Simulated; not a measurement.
System: 1T (CdI2-type) TaS2 (undistorted form, which takes a superstructure on cooling). Method: r²SCAN (plane waves, PAW).

Rigid layers of the crystal as relaxed at this level are moved apart or together:

```csv
run,k mesh,layer repeat (Å),energy against free layers (meV/Å²),gap on the mesh (eV)
1,12×12×6,5.6,2.39,0.000
2,12×12×6,5.75,-2.07,0.000
3,12×12×6,5.9,-4.55,0.000
4,12×12×6,6.1,-5.86,0.000
5,12×12×6,6.4,-5.59,0.000
6,12×12×6,6.9,-3.48,0.000
7,12×12×4,7.9,-0.78,0.000
8,12×12×4,9.9,-0.01,0.000
```

The lowest energy of these points lies at a layer repeat of 6.10 Å.

Spin–orbit coupling is not included.

Note: the cell comes from a level without a dispersion term, which matters for the spacing of layers, chains or molecules.

The program is a first-principles code.
